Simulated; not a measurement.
**AlFH4S: a reaction over two bond lengths**

Aim: map the energy of the system AlH₃S + FH over two coordinates, and find its wells, ridges and stiffness.

Program: an electronic-structure code. Level of theory: RKS PBE0-D4/def2-SVP. These are calculated values, not measurements.

### Step 1. Reference run: AlFH₄S, relaxed

input.yaml

```yaml
crystal:
  periodic: [false, false, false]
  atoms:
    - { symbol: Al, position_ang: [-0.514581, -0.887308, 0.109185] }
    - { symbol: S, position_ang: [-0.23118, 1.615266, -0.676374] }
    - { symbol: H, position_ang: [-1.035365, -1.783039, -1.089735] }
    - { symbol: H, position_ang: [-0.800852, -0.942751, 1.668751] }
    - { symbol: H, position_ang: [1.168399, 0.518914, -0.466094] }
    - { symbol: F, position_ang: [1.556901, -0.57924, -0.157153] }
    - { symbol: H, position_ang: [-0.143222, 2.058158, 0.61132] }
basis:
  gaussian: { orbitals: def2-SVP }
hamiltonian:
  xc: pbe0
  dispersion: d4
output:
  forces: true
relax:
  f_tol: 0.02
  max_steps: 120
  constraints:
    - { distance: [0, 5] }
    - { distance: [1, 4] }
    - { distance: [0, 1] }
    - { distance: [4, 5] }
  escape_saddle: false
```

The run is started by

```sh
$ dft run input.yaml --threads 1 --pin off --max-ram 2560MiB --backend cpu --events-out ev --progress --plain --runs-dir out
```

The program printed, shortened:

```text
Warning: RAYON_NUM_THREADS=1 ignored (pool sized by the plan → 1); use --threads N
[...]
Functional definition: PBE0
[...]
709 factors; integrals over basis functions are off by at most 3.1e-4 eV
[...]
mean field -20197.92525164 eV, -742.2600623525 hartree, gradient 1.2e-5 eV, S^2 0.000000; 0 other end points of the search recorded, 0 dependent functions left out
[...]
reference -20197.92527895 eV, -742.2600633558 hartree; 21, 21 occupied and 49, 49 virtual orbitals, 709 factors
relax step   1: F+E_penalty+E_count = -20198.01967277 eV  Δ(F+E_penalty+E_count) = +0.000e0 eV  max|allowed force component| = 3.359e-1 eV/Å  Δτ_max = 0.0000 Å  (24 SCF iters, accepted)
[...]
relax step   3: F+E_penalty+E_count = -20198.02431889 eV  Δ(F+E_penalty+E_count) = -1.453e-3 eV  max|allowed force component| = 4.586e-2 eV/Å  Δτ_max = 0.0217 Å  (28 SCF iters, accepted)
[...]
relax step   4: F+E_penalty+E_count = -20198.02439596 eV  Δ(F+E_penalty+E_count) = -7.707e-5 eV  max|allowed force component| = 9.975e-3 eV/Å  Δτ_max = 0.0026 Å  (20 SCF iters, accepted)
  distance Al 0 - F 5 held at 2.111132 Å   reaction = +1.5581e0 eV/Å
  distance S 1 - H 4 held at 1.790259 Å   reaction = +9.2103e-1 eV/Å
  distance Al 0 - S 1 held at 2.638237 Å   reaction = +1.2712e0 eV/Å
  distance H 4 - F 5 held at 1.205123 Å   reaction = +1.4938e0 eV/Å
709 factors; integrals over basis functions are off by at most 3.1e-4 eV
mean field -20197.92989408 eV, -742.2602329589 hartree, gradient 6.5e-5 eV, S^2 0.000000; 1 other end points of the search recorded, 0 dependent functions left out
[...]
reference -20197.92992143 eV, -742.2602339640 hartree; 21, 21 occupied and 49, 49 virtual orbitals, 709 factors
Total energy: -20198.02442331 eV, -742.2637068440 hartree
Atom 0 at    -0.519016    -0.893103     0.110727 Å, force     1.668416     1.436612    -0.577662 eV/Å
Atom 1 at    -0.228737     1.611183    -0.666824 Å, force     0.585538    -1.762600     0.487868 eV/Å
Atom 2 at    -1.033936    -1.779059    -1.082124 Å, force    -0.001491    -0.000415    -0.000048 eV/Å
Atom 3 at    -0.798527    -0.945732     1.659418 Å, force     0.001779     0.000168     0.001430 eV/Å
Atom 4 at     1.177662     0.521784    -0.466133 Å, force    -0.261574    -0.809492     0.276780 eV/Å
Atom 5 at     1.551483    -0.582221    -0.159946 Å, force    -1.990273     1.138701    -0.178465 eV/Å
Atom 6 at    -0.148829     2.067147     0.604783 Å, force    -0.002395    -0.002973    -0.009903 eV/Å
Dipole moment:    -0.118697     0.002298     0.207813 e Å
```

Wall time 11 s (1 thread of Arm Neoverse V1, shared host); peak memory 0.14 GiB.

Along the way:

```
step  energy from step 1 (eV)  largest force component (eV/Å)
   1                   0.0000                          0.3359
   2                  -0.0032                          0.1100
   3                  -0.0046                          0.0459
   4                  -0.0047                          0.0100
```

Close pairs (by a distance rule), those that changed most:

```
  bond  before (Å)  after (Å)  change (Å)
Al1–H3       1.585      1.573      -0.012
Al1–H4       1.587      1.575      -0.012
 S2–H7       1.365      1.353      -0.011
Al1–F6       2.111      2.111      +0.000
Al1–S2       2.638      2.638      +0.000
```

### Step 2. Setting up the map

First coordinate, distance Al1–F6 (bond that forms): 12 values from 1.629 to 2.829 Å. Second coordinate, distance H5–F6 (bond that breaks): 12 values from 0.819 to 2.019 Å.

Relaxed at each point: all other coordinates. Energies count from a guessed transition structure relaxed with its forming and breaking bonds held. Points are written as (first, second).

Below, 3 of the grid's runs; all are launched alike.

### Step 3. Point (1.629 Å, 1.382 Å)

input.yaml

```yaml
crystal:
  periodic: [false, false, false]
  atoms:
    - { symbol: Al, position_ang: [-0.289723, -0.896045, 0.094321] }
    - { symbol: S, position_ang: [-0.168474, 1.502523, -0.653675] }
    - { symbol: H, position_ang: [-0.977782, -1.712874, -1.072061] }
    - { symbol: H, position_ang: [-0.771235, -0.874491, 1.603325] }
    - { symbol: H, position_ang: [0.992814, 0.639764, -0.475673] }
    - { symbol: F, position_ang: [1.309105, -0.652146, -0.100371] }
    - { symbol: H, position_ang: [-0.094606, 1.99327, 0.604037] }
basis:
  gaussian: { orbitals: def2-SVP }
hamiltonian:
  xc: pbe0
  dispersion: d4
output:
  forces: true
relax:
  f_tol: 0.02
  max_steps: 50
  escape_saddle: false
  constraints: [{ distance: [0, 5] }, { distance: [4, 5] }]
scf:
  lower_state_search: "off"
```

The run is started by

```sh
$ dft run input.yaml --threads 1 --pin off --max-ram 2560MiB --backend cpu --events-out ev --progress --plain --runs-dir out
```

The program printed, shortened:

```text
Warning: RAYON_NUM_THREADS=1 ignored (pool sized by the plan → 1); use --threads N
[...]
Functional definition: PBE0
[...]
703 factors; integrals over basis functions are off by at most 3.6e-4 eV
[...]
mean field -20198.36705141 eV, -742.2762981944 hartree, gradient 1.5e-6 eV, S^2 0.000000; 0 other end points of the search recorded, 0 dependent functions left out
[...]
reference -20198.36707893 eV, -742.2762992057 hartree; 21, 21 occupied and 49, 49 virtual orbitals, 703 factors
relax step   1: F+E_penalty+E_count = -20198.46540459 eV  Δ(F+E_penalty+E_count) = +0.000e0 eV  max|allowed force component| = 8.752e-2 eV/Å  Δτ_max = 0.0000 Å  (13 SCF iters, accepted)
[...]
relax step   2: F+E_penalty+E_count = -20198.46647651 eV  Δ(F+E_penalty+E_count) = -1.072e-3 eV  max|allowed force component| = 4.633e-2 eV/Å  Δτ_max = 0.0099 Å  (14 SCF iters, accepted)
[...]
  distance Al 0 - F 5 held at 1.629001 Å   reaction = -3.6290e0 eV/Å
  distance H 4 - F 5 held at 1.382000 Å   reaction = -1.4543e0 eV/Å
Total energy: -20198.46673209 eV, -742.2799613919 hartree
Atom 0 at    -0.293653    -0.902695     0.096797 Å, force    -3.559694    -0.564116     0.423414 eV/Å
Atom 1 at    -0.159394     1.514572    -0.658561 Å, force    -0.007355    -0.001194     0.009733 eV/Å
Atom 2 at    -0.973375    -1.717209    -1.077709 Å, force    -0.001263    -0.002061     0.009526 eV/Å
Atom 3 at    -0.766168    -0.876567     1.609947 Å, force     0.000648     0.001865    -0.006667 eV/Å
Atom 4 at     0.982645     0.638965    -0.473156 Å, force    -0.335322     1.359498    -0.388872 eV/Å
Atom 5 at     1.303868    -0.652542    -0.100668 Å, force     3.897668    -0.801382    -0.042975 eV/Å
Atom 6 at    -0.093824     1.995477     0.603253 Å, force     0.005318     0.007392    -0.004159 eV/Å
Dipole moment:     0.074652     0.313371     0.114559 e Å
Checks for a lower state left out: stability, starts, cluster_reference, orbital_swaps, neighbouring_geometries, increment
```

Run time: 5.3 s. Hardware: 1 thread of Arm Neoverse V1, shared host; peak memory 0.13 GiB.

Along the way:

```
step  energy from step 1 (eV)  largest force component (eV/Å)
   1                   0.0000                          0.0875
   2                  -0.0011                          0.0463
   3                  -0.0013                          0.0165
```

Close pairs (by a distance rule), those that changed most:

```
  bond  before (Å)  after (Å)  change (Å)
Al1–S2       2.515      2.536      +0.021
 S2–H5       1.458      1.451      -0.007
Al1–H4       1.584      1.585      +0.001
Al1–H3       1.581      1.583      +0.001
 S2–H7       1.352      1.352      -0.000
Al1–F6       1.629      1.629      +0.000
```

Energy on the map's scale: −43 kJ/mol.

### Step 4. Grid point (1.689 Å, 2.019 Å)

input.yaml

```yaml
crystal:
  periodic: [false, false, false]
  atoms:
    - { symbol: Al, position_ang: [-0.280249, -0.976677, 0.122329] }
    - { symbol: S, position_ang: [-0.203417, 1.492057, -0.642344] }
    - { symbol: H, position_ang: [-1.021329, -1.711604, -1.069971] }
    - { symbol: H, position_ang: [-0.822293, -0.86569, 1.610239] }
    - { symbol: H, position_ang: [1.02965, 0.989167, -0.613896] }
    - { symbol: F, position_ang: [1.401047, -0.905066, -0.022028] }
    - { symbol: H, position_ang: [-0.103307, 1.977814, 0.615574] }
basis:
  gaussian: { orbitals: def2-SVP }
hamiltonian:
  xc: pbe0
  dispersion: d4
output:
  forces: true
relax:
  f_tol: 0.02
  max_steps: 50
  escape_saddle: false
  constraints: [{ distance: [0, 5] }, { distance: [4, 5] }]
scf:
  lower_state_search: "off"
```

The run is started by

```sh
$ dft run input.yaml --threads 1 --pin off --max-ram 2560MiB --backend cpu --events-out ev --progress --plain --runs-dir out
```

The program printed, shortened:

```text
Warning: RAYON_NUM_THREADS=1 ignored (pool sized by the plan → 1); use --threads N
[...]
Functional definition: PBE0
[...]
700 factors; integrals over basis functions are off by at most 4.1e-4 eV
[...]
mean field -20198.88443183 eV, -742.2953115742 hartree, gradient 7.7e-6 eV, S^2 0.000000; 0 other end points of the search recorded, 0 dependent functions left out
[...]
reference -20198.88445965 eV, -742.2953125965 hartree; 21, 21 occupied and 49, 49 virtual orbitals, 700 factors
relax step   1: F+E_penalty+E_count = -20198.98162409 eV  Δ(F+E_penalty+E_count) = +0.000e0 eV  max|allowed force component| = 7.760e-1 eV/Å  Δτ_max = 0.0000 Å  (12 SCF iters, accepted)
[...]
relax step   5: F+E_penalty+E_count = -20198.99770875 eV  Δ(F+E_penalty+E_count) = -3.058e-3 eV  max|allowed force component| = 4.331e-2 eV/Å  Δτ_max = 0.0241 Å  (20 SCF iters, accepted)
[...]
  distance Al 0 - F 5 held at 1.689001 Å   reaction = -3.9534e-1 eV/Å
  distance H 4 - F 5 held at 2.019000 Å   reaction = -1.9214e-1 eV/Å
Total energy: -20198.99788659 eV, -742.2994809598 hartree
Atom 0 at    -0.279840    -0.992294     0.128071 Å, force    -0.391145    -0.024338     0.034832 eV/Å
Atom 1 at    -0.216161     1.481631    -0.633515 Å, force     0.002695    -0.001488     0.001374 eV/Å
Atom 2 at    -1.027740    -1.712518    -1.069271 Å, force    -0.001933    -0.001106    -0.000217 eV/Å
Atom 3 at    -0.836166    -0.866117     1.609876 Å, force    -0.001693     0.000730    -0.000220 eV/Å
Atom 4 at     1.059938     1.003882    -0.633422 Å, force    -0.033714     0.180040    -0.059182 eV/Å
Atom 5 at     1.399408    -0.889980    -0.021532 Å, force     0.427163    -0.155861     0.022378 eV/Å
Atom 6 at    -0.099338     1.975397     0.619696 Å, force    -0.001373     0.002023     0.001034 eV/Å
Dipole moment:    -0.048894     0.598711     0.037789 e Å
Checks for a lower state left out: stability, starts, cluster_reference, orbital_swaps, neighbouring_geometries, increment
```

Run time: 11 s. Hardware: 1 thread of Arm Neoverse V1, shared host; peak memory 0.13 GiB.

Energy on the map's scale: −94 kJ/mol.

### Step 5. Point (2.192 Å, 1.753 Å)

input.yaml

```yaml
crystal:
  periodic: [false, false, false]
  atoms:
    - { symbol: Al, position_ang: [-0.477892, -0.920157, 0.124878] }
    - { symbol: S, position_ang: [-0.210597, 1.441774, -0.631233] }
    - { symbol: H, position_ang: [-1.075009, -1.724406, -1.092668] }
    - { symbol: H, position_ang: [-0.872909, -0.854716, 1.652468] }
    - { symbol: H, position_ang: [1.049146, 0.834347, -0.572538] }
    - { symbol: F, position_ang: [1.693914, -0.725566, -0.099299] }
    - { symbol: H, position_ang: [-0.106553, 1.948723, 0.618295] }
basis:
  gaussian: { orbitals: def2-SVP }
hamiltonian:
  xc: pbe0
  dispersion: d4
output:
  forces: true
relax:
  f_tol: 0.02
  max_steps: 50
  escape_saddle: false
  constraints: [{ distance: [0, 5] }, { distance: [4, 5] }]
scf:
  lower_state_search: "off"
```

The run is started by

```sh
$ dft run input.yaml --threads 1 --pin off --max-ram 2560MiB --backend cpu --events-out ev --progress --plain --runs-dir out
```

The program printed, shortened:

```text
Warning: RAYON_NUM_THREADS=1 ignored (pool sized by the plan → 1); use --threads N
[...]
Functional definition: PBE0
[...]
705 factors; integrals over basis functions are off by at most 4.0e-4 eV
[...]
mean field -20197.68580330 eV, -742.2512627881 hartree, gradient 4.0e-6 eV, S^2 0.000000; 0 other end points of the search recorded, 0 dependent functions left out
[...]
reference -20197.68583061 eV, -742.2512637917 hartree; 21, 21 occupied and 49, 49 virtual orbitals, 705 factors
relax step   1: F+E_penalty+E_count = -20197.78191918 eV  Δ(F+E_penalty+E_count) = +0.000e0 eV  max|allowed force component| = 7.389e-2 eV/Å  Δτ_max = 0.0000 Å  (14 SCF iters, accepted)
[...]
relax step   4: F+E_penalty+E_count = -20197.78395706 eV  Δ(F+E_penalty+E_count) = -4.975e-5 eV  max|allowed force component| = 3.483e-2 eV/Å  Δτ_max = 0.0120 Å  (13 SCF iters, accepted)
[...]
  distance Al 0 - F 5 held at 2.192000 Å   reaction = +3.2111e0 eV/Å
  distance H 4 - F 5 held at 1.753000 Å   reaction = +4.7420e-1 eV/Å
Total energy: -20197.78406601 eV, -742.2548738762 hartree
Atom 0 at    -0.467279    -0.913728     0.125481 Å, force     3.180035     0.279543    -0.334806 eV/Å
Atom 1 at    -0.215681     1.430855    -0.627720 Å, force     0.002150     0.001389     0.005849 eV/Å
Atom 2 at    -1.081313    -1.717998    -1.081593 Å, force     0.000607     0.003982     0.000461 eV/Å
Atom 3 at    -0.889590    -0.855691     1.643763 Å, force     0.001197     0.003526     0.004602 eV/Å
Atom 4 at     1.051581     0.836264    -0.582683 Å, force     0.177095    -0.419522     0.128548 eV/Å
Atom 5 at     1.704326    -0.717062    -0.098833 Å, force    -3.359001     0.133359     0.199656 eV/Å
Atom 6 at    -0.101945     1.937359     0.621488 Å, force    -0.002083    -0.002278    -0.004310 eV/Å
Dipole moment:    -0.472164     0.545175     0.088892 e Å
Checks for a lower state left out: stability, starts, cluster_reference, orbital_swaps, neighbouring_geometries, increment
```

Wall time 9.1 s (1 thread of Arm Neoverse V1, shared host); peak memory 0.13 GiB.

Along the way:

```
step  energy from step 1 (eV)  largest force component (eV/Å)
   1                   0.0000                          0.0739
   2                  -0.0017                          0.0358
   3                  -0.0020                          0.0210
   4                  -0.0020                          0.0348
   5                  -0.0021                          0.0086
```

Distances of close pairs at the start and the end, largest changes first:

```
  bond  before (Å)  after (Å)  change (Å)
Al1–S2       2.494      2.475      -0.019
Al1–H4       1.579      1.577      -0.002
Al1–H3       1.577      1.575      -0.002
 S2–H5       1.400      1.401      +0.001
 S2–H7       1.352      1.353      +0.000
```

Energy on the map's scale: 23 kJ/mol.

### Step 6. All points together

144 points were computed. Energies in kJ/mol, from a guessed transition structure relaxed with its forming and breaking bonds held:

| distance H5–F6 (bond that breaks) (Å) ↓, distance Al1–F6 (bond that forms) (Å) → | 1.629 | 1.689 | 1.771 | 1.866 | 1.968 | 2.077 | 2.192 | 2.311 | 2.435 | 2.563 | 2.694 | 2.829 |
| --- | --- | --- | --- | --- | --- | --- | --- | --- | --- | --- | --- | --- |
| 2.019 | −87 | −94 | −90 | −71 | −42 | −6 | 34 | 75 | 114 | 152 | 187 | 218 |
| 1.884 | −82 | −91 | −88 | −71 | −43 | −9 | 29 | 67 | 105 | 141 | 174 | 204 |
| 1.753 | −77 | −86 | −85 | −70 | −45 | −12 | 23 | 59 | 95 | 128 | 159 | 187 |
| 1.625 | −69 | −80 | −80 | −68 | −45 | −16 | 17 | 50 | 83 | 114 | 142 | 167 |
| 1.501 | −57 | −70 | −74 | −64 | −45 | −19 | 10 | 40 | 69 | 97 | 121 | 144 |
| 1.382 | −43 | −58 | −65 | −60 | −44 | −23 | 2 | 28 | 53 | 76 | 97 | 115 |
| 1.267 | −25 | −44 | −55 | −55 | −45 | −28 | −9 | 12 | 32 | 51 | 67 | 81 |
| 1.158 | −5 | −28 | −45 | −50 | −46 | −36 | −22 | −7 | 7 | 21 | 33 | 44 |
| 1.056 | 14 | −13 | −35 | −47 | −49 | −45 | −37 | −27 | −17 | −7 | 1 | 9 |
| 0.961 | 37 | 5 | −22 | −39 | −46 | −47 | −43 | −37 | −30 | −24 | −17 | −11 |
| 0.879 | 70 | 37 | 6 | −14 | −24 | −27 | −26 | −22 | −17 | −12 | −7 | −2 |
| 0.819 | 119 | 85 | 53 | 31 | 20 | 16 | 16 | 19 | 23 | 28 | 32 | 36 |

The dipole moment (D) at each point:

```csv
"distance H5–F6 (bond that breaks) (Å) ↓, distance Al1–F6 (bond that forms) (Å) →",1.629,1.689,1.771,1.866,1.968,2.077,2.192,2.311,2.435,2.563,2.694,2.829
2.019,2.85,2.89,3.01,3.17,3.38,3.64,3.92,4.29,4.67,5.07,5.50,5.94
1.884,2.62,2.68,2.78,2.95,3.16,3.43,3.72,4.08,4.46,4.87,5.29,5.73
1.753,2.38,2.43,2.56,2.71,2.92,3.18,3.49,3.83,4.21,4.62,5.04,5.46
1.625,2.14,2.17,2.29,2.44,2.64,2.90,3.19,3.54,3.92,4.31,4.72,5.13
1.501,1.87,1.90,2.00,2.15,2.33,2.58,2.86,3.19,3.55,3.93,4.32,4.69
1.382,1.64,1.66,1.72,1.82,1.98,2.19,2.46,2.77,3.11,3.46,3.81,4.16
1.267,1.48,1.46,1.45,1.49,1.59,1.76,1.99,2.27,2.58,2.90,3.22,3.52
1.158,1.46,1.40,1.31,1.25,1.26,1.34,1.50,1.72,1.98,2.25,2.54,2.80
1.056,1.67,1.56,1.43,1.28,1.16,1.10,1.11,1.22,1.40,1.61,1.85,2.09
0.961,2.14,2.02,1.87,1.68,1.48,1.29,1.12,1.03,1.04,1.15,1.29,1.52
0.879,2.79,2.66,2.47,2.22,1.96,1.70,1.45,1.20,1.04,1.00,1.06,1.20
0.819,3.31,3.12,2.85,2.57,2.29,1.94,1.66,1.40,1.15,1.01,0.98,1.07
```

### Step 7. What came out

| quantity | value |
| --- | --- |
| lowest point | (1.689 Å, 2.019 Å), −94 kJ/mol |
| highest computed point | (2.829 Å, 2.019 Å), 312 kJ/mol above the lowest |
| dipole moment (D) | 0.98 at (2.694 Å, 0.819 Å) to 5.94 at (2.829 Å, 2.019 Å); 2.89 at the lowest point |
| time for the whole task | 20 min on 1 thread, shared host |

What this shows: The lowest computed point is at (1.689 Å, 2.019 Å), −94 kJ/mol from a guessed transition structure relaxed with its forming and breaking bonds held. It lies at the edge of the scanned range, so the true minimum may lie outside. The highest computed point, (2.829 Å, 2.019 Å), lies 312 kJ/mol above the lowest. The reference is spin-restricted, so regions with a bond pulled apart lie too high.
